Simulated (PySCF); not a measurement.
Match each property card to its molecule.

Structures:
1. `C[S+](C)(=O)CC(F)(F)F`
2. `CN[SiH2][C@@H]([SiH3])[SiH2]F`
3. `C=CC[C@@H]1C[CH2][GaH2-][N+]1(C)C`
4. `C[O][GeH2-]`
5. `CN(C)C1[S][Cu]2([S]C(=[S]->2)N(C)C)<-[S]=1` [radical]

Card P (geometry GFN2-xTB):
- Rotational constants A, B, C: 1.691, 0.960, 0.679 GHz
- Static isotropic polarisability (PBE0/def2-SVPD): 110.0 au
- Strongest line among the 6 lowest singlet transitions (TDDFT PBE0/def2-SVPD): S3 at 6.43 eV (193 nm, f = 0.029)
- HOMO energy (PBE0/def2-SVPD): -7.03 eV
- Lowest triplet excitation (Tamm–Dancoff) (TDA PBE0/def2-SVPD): 5.47 eV
- Dipole moment (PBE0/def2-SVPD): 2.87 D

Card Q (geometry GFN2-xTB):
* Rotational constants A, B, C: 2.360, 0.914, 0.887 GHz
* Static isotropic polarisability (PBE0/def2-SVPD): 70.3 au
* 13C chemical shifts (computed TMS as zero) by class (GIAO PBE0/pcSseg-1): 127.4 (1 C), 69.0 (1 C), 48.8 (2 C) ppm
* Lowest singlet excitation (TDDFT PBE0/def2-SVPD): 7.46 eV (166 nm, f = 0.000)
* Strongest line among the 6 lowest singlet transitions (TDDFT PBE0/def2-SVPD): S4 at 8.56 eV (145 nm, f = 0.078)
* Point group: Cs
* Lowest triplet excitation (Tamm–Dancoff) (TDA PBE0/def2-SVPD): 6.96 eV

Card R (geometry PBE0-D3(BJ)/def2-SVP):
* Rotational constants A, B, C: 31.352, 3.856, 3.647 GHz
* Isotropic shieldings of nuclei other than C and H, by class (GIAO PBE0/pcSseg-1): 335 (1 O), 1369 (1 Ge) ppm
* 13C chemical shifts (computed TMS as zero) by class (GIAO PBE0/pcSseg-1): 68.5 (1 C) ppm
* HOMO energy (PBE0/pcSseg-1): -0.22 eV

Card S (geometry PBE0-D3(BJ)/def2-SVP):
- Rotational constants A, B, C: 1.320, 0.201, 0.175 GHz
- Isotropic g value (unrestricted PBE0/IGLO-III on C N S, def2-TZVP with a decontracted core on Cu, pcH-1 on H, mean-field spin–orbit): 2.0435
- Dipole moment (PBE0-D3(BJ)/def2-SVP): 0.25 D
- Largest isotropic hyperfine couplings (means over sets of like nuclei) (unrestricted PBE0/IGLO-III on C N S, def2-TZVP with a decontracted core on Cu, pcH-1 on H, mean-field spin–orbit): 63Cu -245.6, 33S +24.3 (×2), 33S +24.0 (×2), 13C -7.5 (×2), 13C +6.3 MHz

Card T (geometry PBE0-D3(BJ)/def2-SVP):
- Rotational constants A, B, C: 1.695, 0.572, 0.488 GHz
- HOMO energy (PBE/pcSseg-1): -5.56 eV
- Point group: C1
- 13C chemical shifts (computed TMS as zero) by class (GIAO PBE/pcSseg-1): 144.9 (1 C), 124.1 (1 C), 72.3 (1 C), 48.3 (1 C), 40.4 (1 C), 36.2 (1 C), 33.9 (1 C), 6.4 (1 C) ppm
- Isotropic shieldings of nuclei other than C and H, by class (GIAO PBE/pcSseg-1): 203 (1 N), 1306 (1 Ga) ppm
- Dipole moment (PBE/pcSseg-1): 4.11 D

Species are written as SMILES; each is one conformer at its optimised geometry, gas phase, non-relativistic unless stated. Electronic properties by PySCF. Hyperfine couplings of like nuclei are means over topologically equivalent atoms, whose single values can differ widely in one geometry; on GFN2-xTB geometries they can lie far from the values at a DFT minimum. NMR classes are plain means over equivalent atoms (diastereotopic ones count apart unless rotation or inversion swaps them), as if these changed places fast.

Which card belongs to which structure?

P = 2, Q = 1, R = 4, S = 5, T = 3. What ties each card to its structure:
- 1 (card Q), [C4H8F3OS]+, monoisotopic mass 161.0 u, 9 heavy atoms: 4 C in 3 classes; the least shielded carbon (127.4 ppm) is a CF3 carbon; an asymmetric top with C = 0.887 GHz; polarisability 70.3 au for 82 electrons.
- 2 (card P), C2H12FNSi3, monoisotopic mass 153.0 u, 7 heavy atoms: an asymmetric top with C = 0.679 GHz; polarisability 110.0 au for 82 electrons; dipole 2.87 D.
- 3 (card T), C8H18GaN, monoisotopic mass 197.1 u, 10 heavy atoms: 8 C in 8 classes; the least shielded carbon (144.9 ppm) is an alkene CH carbon; an asymmetric top with C = 0.488 GHz; dipole 4.11 D. NMR values of atoms bound to Ga lack the spin–orbit term that these neighbours bring.
- 4 (card R), [CH5GeO]-, monoisotopic mass 107.0 u, 3 heavy atoms: 1 C in 1 class; a HOMO at -0.22 eV for the only species of charge -1; an asymmetric top with C = 3.647 GHz, the highest such constant on the cards.
- 5 (card S), C6H12CuN2S4, monoisotopic mass 302.9 u, 13 heavy atoms: an asymmetric top with C = 0.175 GHz, the lowest such constant on the cards; dipole 0.25 D; an open shell with its largest isotropic coupling to 63Cu.

Run times: 9 timed runs behind this (inputs of 8 to 28 atoms) took 10 s to 54 min of wall time each (median 2.4 min), on one thread of Arm Neoverse N1 or Arm Neoverse V1 (where recorded). Of these: PBE0/pcSseg-1 NMR shielding (2 runs, 8 to 17 atoms), 10 to 93 s each; TDDFT PBE0/def2-SVPD (2 runs, 17 to 19 atoms), 1.9 to 2.4 min each; PBE/pcSseg-1 NMR shielding (28 atoms), 3.6 min; PBE0-D3(BJ)/def2-SVP geometry optimisation (3 runs, 8 to 28 atoms), 33 s to 54 min each. The times give a sense of scale, and aren't a controlled comparison. Some hosts were shared, so the times are rough.
